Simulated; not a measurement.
The input, for the program:

```yaml
crystal:
  periodic: [false, false, false]
  atoms:
    - {symbol: W, position_ang: [0.000000, 0.000000, 0.163075]}
    - {symbol: N, position_ang: [0.000000, 0.000000, -1.799428]}
    - {symbol: H, position_ang: [0.000000, 0.833754, -2.369029]}
    - {symbol: H, position_ang: [0.000000, -0.833754, -2.369029]}
basis:
  gaussian: {orbitals: def2-TZVPP}
total_charge: 1
magnetization: {spin_polarized: false, initial_magnetization: 6}
correlation: {method: ccsd_t, electrons: outside_noble_gas}
output: {forces: true}
```

```sh
$ dft run in.yaml --threads 2 --pin off --events-out ev --progress --plain --max-ram 24576MiB --backend cuda --devices 0, --max-vram 18GiB
```

The program prints:

```
719 factors; integrals over basis functions are off by at most 1.1e-3 eV
mean field evaluation 1: about -3309.8622 eV, gradient 3.3e1 eV
mean field evaluation 2: about -3309.8712 eV, gradient 3.3e1 eV
mean field evaluation 4: about -3312.3856 eV, gradient 3.1e0 eV
mean field evaluation 8: about -3312.4194 eV, gradient 1.9e-1 eV
mean field evaluation 16: about -3311.5324 eV, gradient 1.8e1 eV
mean field evaluation 32: about -3310.7776 eV, gradient 4.5e-3 eV
mean field evaluation 64: about -3310.3331 eV, gradient 8.8e-4 eV
mean field -3312.41974924 eV, -121.7291805459 hartree, gradient 6.9e-6 eV, S^2 12.000000; 2 other end points of the search recorded, 0 dependent functions left out
determinant -3312.41974924 eV, -121.7291805459 hartree, with singles and doubles -3320.11784908 eV, -122.0120804971 hartree
determinant -3310.77764967 eV, -121.6688344995 hartree, with singles and doubles -3318.27221145 eV, -121.9442545650 hartree
determinant -3310.33312455 eV, -121.6524985028 hartree, with singles and doubles -3317.77836339 eV, -121.9261059837 hartree
5 core orbitals not correlated: weight in the atoms' cores, before any rotation towards them, 0.993 or more for the frozen orbitals, at most 0.004 for the correlated occupied ones
reference -3312.41974924 eV, -121.7291805459 hartree; 9, 3 occupied and 101, 107 virtual orbitals, 719 factors
second order -6.94057489 eV of doubles, -0.08271328 eV of singles
cycle   1  -7.61659401 eV  change   -6.1e-1 eV  update   1.7e-2
cycle   2  -7.63088659 eV  change   -1.4e-2 eV  update   4.8e-3
cycle   3  -7.63161533 eV  change   -7.3e-4 eV  update   2.1e-3
cycle   4  -7.63228488 eV  change   -6.7e-4 eV  update   8.6e-4
cycle   5  -7.63253487 eV  change   -2.5e-4 eV  update   4.0e-4
cycle   6  -7.63259860 eV  change   -6.4e-5 eV  update   1.8e-4
cycle   7  -7.63262409 eV  change   -2.5e-5 eV  update   7.5e-5
cycle   8  -7.63263734 eV  change   -1.3e-5 eV  update   3.1e-5
cycle   9  -7.63263665 eV  change    6.9e-7 eV  update   1.4e-5
cycle  10  -7.63263697 eV  change   -3.1e-7 eV  update   5.9e-6
cycle  11  -7.63263870 eV  change   -1.7e-6 eV  update   2.3e-6
cycle  12  -7.63263831 eV  change    3.9e-7 eV  update   8.4e-7
perturbative correction -0.22471896 eV, -0.0082582696 hartree
the calculation of the forces begins
Total energy: -3320.27710652 eV, -122.0179330998 hartree
Atom 0 at     0.000000     0.000000     0.163075 Å, force    -0.000000    -0.000000     5.114103 eV/Å
Atom 1 at     0.000000     0.000000    -1.799428 Å, force     0.000000    -0.000000    -4.021508 eV/Å
Atom 2 at     0.000000     0.833754    -2.369029 Å, force     0.000000     0.381380    -0.546298 eV/Å
Atom 3 at     0.000000    -0.833754    -2.369029 Å, force    -0.000000    -0.381380    -0.546298 eV/Å
Dipole moment:    -0.000000    -0.000000    -0.764854 e Å
```

Forces (eV/Å):
```
W    0.000  0.000  5.114
N    0.000  0.000 -4.022
H    0.000  0.381 -0.546
H    0.000 -0.381 -0.546
```

Ran on 2 threads of AMD EPYC 7R13 with a shared H100 80 GB, shared host: 9.5 s wall, 1 GiB peak host memory.
